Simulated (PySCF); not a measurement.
Point-charge models of 1,2,4-triazine (`c1cnncn1`) against its computed dipole.

Coordinates (PBE0-D3(BJ)/def2-TZVP, Å) and charges (e) from the PBE0/pcSseg-2 density (PySCF):

```csv
atom,x,y,z,Mulliken,IAO,Hirshfeld,ESP-fitted
C1,-0.834,-0.657,0.151,+0.1356,0.0000,+0.0396,+0.3601
C2,-0.940,0.582,-0.471,+0.0627,-0.0590,+0.0121,+0.0851
N3,0.115,1.361,-0.645,-0.1283,-0.1223,-0.0854,-0.1462
N4,1.286,0.937,-0.212,-0.1647,-0.1731,-0.1071,-0.5116
C5,1.344,-0.251,0.375,+0.2037,+0.0973,+0.0762,+0.8825
N6,0.333,-1.089,0.587,-0.2800,-0.2675,-0.1430,-0.6932
H7,-1.699,-1.298,0.295,+0.0493,+0.1717,+0.0706,+0.0453
H8,-1.885,0.964,-0.840,+0.0521,+0.1756,+0.0694,+0.0487
H9,2.328,-0.558,0.715,+0.0696,+0.1773,+0.0677,-0.0707
```

Task: Compute μ = Σ q r for each scheme (1 e·Å = 4.803 D) and compare with the dipole of the full density.

Result: The full density gives (-2.11, -1.54, 0.34) D, 2.64 D in size; dipole vectors point from the negative to the positive end.

```json
{"scheme": "Mulliken", "μx": "-1.14", "μy": "-0.87", "μz": "0.20", "size (D)": "1.45", "share of the full size (%)": "55", "angle to the full dipole (°)": "1"}
{"scheme": "IAO", "μx": "-1.68", "μy": "-1.19", "μz": "0.25", "size (D)": "2.08", "share of the full size (%)": "79", "angle to the full dipole (°)": "1"}
{"scheme": "Hirshfeld", "μx": "-1.11", "μy": "-0.78", "μz": "0.16", "size (D)": "1.36", "share of the full size (%)": "52", "angle to the full dipole (°)": "1"}
{"scheme": "ESP-fitted", "μx": "-2.08", "μy": "-1.46", "μz": "0.30", "size (D)": "2.56", "share of the full size (%)": "97", "angle to the full dipole (°)": "1"}
```

Task: Which set comes closest?

Result: Length of the difference vector: ESP-fitted 0.09 D, IAO 0.56 D, Mulliken 1.19 D, Hirshfeld 1.28 D. Closest: ESP-fitted. The schemes that divide the density aren't constrained to reproduce the dipole.

Task: What is left for the Hirshfeld atoms' own dipoles?

Result: The shares of the density sum to the whole, so what Σ q r misses lies in dipoles about the nuclei. The atomic dipoles sum to (-2.11, -1.54, 0.34) − (-1.11, -0.78, 0.16) = (-1.00, -0.76, 0.18) D, 1.28 D in size.

Task: With the origin at the mean of the coordinates, (0.005, -0.001, -0.005) Å, which are the largest single terms, by size, of the Hirshfeld dipole along the direction of the full one?

Result: N4 +0.82, H7 +0.73, H9 -0.47, N3 +0.40, C5 -0.32 D; all 9 atoms together +1.36 D. The single terms depend on the origin, their sum doesn't.

Task: Give the size of the full dipole in other units.

Result: 2.64 D = 1.037 au = 0.549 e·Å = 8.79 × 10⁻³⁰ C·m.

Geometry: PBE0-D3(BJ)/def2-TZVP; no solvent, vibrations or thermal averaging.

The run behind these numbers computed NMR shieldings as well. The run took 48 s wall on an Arm Neoverse N1 with one thread, shared host with 64 logical CPUs at a one-minute load of 56, and the process peaked at 0.93 GiB of memory.
